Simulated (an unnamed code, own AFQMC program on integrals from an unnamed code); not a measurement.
# Breaking Al3–Cl5 in C$_{2}$H$_{8}$AlCl$_{2}$N, singlet

```xyz
14

C    -1.3384    0.0664   -1.2544
N    -0.1232    0.8129   -0.8990
Al    0.5992    0.5247    0.9811
C     1.0013   -1.3743    1.1636
Cl    2.2501    1.8877    0.8254
Cl   -1.0825    1.3082    2.0652
H    -2.1168    0.3003   -0.5161
H    -1.6997    0.3162   -2.2628
H    -1.1278   -1.0101   -1.2036
H    -0.2911    1.8205   -0.9623
H     0.6328    0.6241   -1.5617
H     0.0995   -2.0076    1.1225
H     1.4790   -1.5672    2.1388
H     1.7048   -1.7312    0.3922
```

Products: C$_{2}$H$_{8}$AlClN (doublet; CH3–NH2–Al(–Cl)–CH3) and Cl (doublet), each relaxed with PBE0/def2-SVP like the molecule; electronic energies without zero-point terms. Determinants: RHF, UHF and UHF in that order.

Basis def2-SVP. Only valence electrons are correlated. AFQMC by an in-house program on the Cholesky factors that the unnamed code writes for its CCSD(T) run. The CISD trial takes its coefficients from CCSD amplitudes. Released means that phaseless walkers are propagated on without the constraint, phases kept. ± is one standard error of the sampling. The errors of all members are added in quadrature.

No full CI on the walks' own integrals is used here. The released AFQMC energy serves as the reference, which it does only where one determinant dominates, the energy is flat over the last release times and near the phaseless one (40 meV or 2 meV an electron, half that with transition metals). On small molecules, where full CI could be run and the noise was under 10 meV, such values lay within 10 meV of it in 19 cases of 20, a flattering rate, since the rule was set on those same cases; what remains of the bias isn't in the error bar. Each member takes its own surest rung, up to full CI.

The best estimate is CCSD(T) at the basis-set limit (CBS: def2-TZVPP and def2-QZVPP, with their diffuse functions for anions and beside diffuse sets, MP2 extrapolated, CCSD(T) minus MP2 from TZVPP) plus the step from CCSD(T) to AFQMC with the constraint released in def2-SVP. Rows without CBS are in def2-SVP, the functionals in def2-TZVP; B2PLYP and the wave-function rows carry a basis error of their own. Core correlation and relativity beyond core potentials are missing, and ± holds the sampling alone.

Cautions: C₂H₈AlCl₂N (singlet): the released value is read at 0.63 1/Eh with a noise of 18 meV, more than in the cases checked, later times being too noisy (meV from the phaseless value at times in 1/Eh: 2 ± 18 at 0.21, -12 ± 23 at 0.42, 5 ± 18 at 0.63, -11 ± 23 at 0.90); C₂H₈AlClN (doublet): the released value is read at 0.90 1/Eh with a noise of 21 meV, more than in the cases checked (meV from the phaseless value at times in 1/Eh: -5 ± 15 at 0.21, -4 ± 12 at 0.42, -2 ± 17 at 0.63, -17 ± 21 at 0.90).

Best estimate: 544.2 ± 2.7 kJ/mol.

| level | bond energy (kJ/mol) | error against the best estimate (kJ/mol) |
| --- | --- | --- |
| HF | 439.2 | -105.0 ± 2.7 |
| MP2 | 528.1 | -16.1 ± 2.7 |
| CCSD | 509.7 | -34.4 ± 2.7 |
| CCSD(T) | 513.7 | -30.5 ± 2.7 |
| ph-AFQMC/CISD | 514.1 ± 1.5 | -30.1 ± 3.1 |
| released AFQMC | 511.6 ± 2.7 | -32.6 |
| HF/CBS | 430.9 | -113.2 ± 2.7 |
| MP2/CBS | 565.3 | 21.1 ± 2.7 |
| CCSD(T)/CBS | 546.2 | 2.0 ± 2.7 |
| PBE | 519.1 | -25.0 ± 2.7 |
| r2SCAN | 530.8 | -13.4 ± 2.7 |
| PBE0 | 522.4 | -21.7 ± 2.7 |
| B3LYP | 513.3 | -30.9 ± 2.7 |
| wB97M-V | 555.4 | 11.2 ± 2.7 |
| B2PLYP | 526.6 | -17.5 ± 2.7 |

Correlation beyond CCSD(T) changes it by less than twice the noise. Going to the basis-set limit adds 32.5 kJ/mol at CCSD(T). The perturbative (T) step is worth +4.0 kJ/mol. The functionals spread over 42.1 kJ/mol; wB97M-V and r2SCAN come nearest and B3LYP is 30.9 kJ/mol too low.

Best estimates are given only where the step beyond CCSD(T) is under 0.3 eV and no member's determinant is very poor (T1 over 0.05, or 0.07 for open shells, ⟨S²⟩ too high by 0.3, two states mixed), so the hardest cases are missing from such tables.

The functionals ran in a triple-zeta set and keep a basis error of their own, a few kJ/mol for each bond in atomization energies and more for double hybrids, so close places among them and the extrapolated levels can swap.

Each member of a difference takes its own highest rung, so a best estimate needn't equal the limit plus the step of one row. Released energies are given only where the last usable release times agree within the noise; a slower fall can still hide under it.

Cost: wall time on AMD EPYC 7R13 (Zen 3). For example: PBE/def2-SVP in the unnamed code (2 runs), 6 to 8 s each on one thread; PBE0/def2-SVP in the unnamed code (2 runs), 8 to 11 s each on one thread; B3LYP/def2-SVP in the unnamed code (2 runs), 8 to 12 s each on one thread; B2PLYP/def2-SVP in the unnamed code (2 runs), 9.5 to 12 s each on one thread; wB97M-V/def2-SVP in the unnamed code (2 runs), 28 to 38 s each on one thread. The times give a sense of scale, and aren't a controlled comparison. The hosts were shared, so the times are rough. The unnamed code was a development build.
